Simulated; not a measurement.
System: corundum (α-Al2O3). Method: r²SCAN+rVV10 (PAW).

Settings: plane-wave cutoff 560 eV, 8×8×8 k mesh, Fermi–Dirac smearing 0.01 eV, scalar-relativistic PAW data made under PBE.

Energies at three volumes about the minimum:

```csv
V (Å³/atom),E − E_lowest (meV/atom)
8.287,2.83
8.456,0.00
8.625,2.64
```

### Question
Fit a parabola by hand: where is the minimum, and what is the bulk modulus?

### Answer
Slopes: (0.00 − 2.83)/(8.456 − 8.287) = -16.746 and (2.64 − 0.00)/(8.625 − 8.456) = 15.621 meV/Å³. Curvature E″ = 2 × (15.621 − (-16.746))/(8.625 − 8.287) = 191.521 meV/Å⁶. From the middle of the first interval, the slope vanishes at V0 = 8.3715 − (-16.746)/191.521 = 8.459 Å³/atom. B = V0 E″ = 8.459 × 191.521 meV/Å³ × 0.1602 GPa per meV/Å³ = 260 GPa. The full Birch–Murnaghan fit to all volumes gives V0 = 8.456 Å³/atom and B0 = 259 GPa.

Shape and atoms are relaxed at each volume.

Measured, for comparison: bulk modulus 254 GPa (298 K, copied from a table, unchecked, not corrected to a static lattice, with K' = 4.34, our sources range from 239 to 254; as tabulated in BurnMan's mineral tables). Computed (rounded) less measured: bulk modulus not scored (unchecked). A static lattice is as a rule a little smaller and stiffer than an uncorrected measurement, which narrows the difference in the bulk modulus and would widen misses of the other sign.

Note: the bulk modulus comes from volumes at which shape and atoms were relaxed.

The program is a quantum-chemistry and plane-wave code.
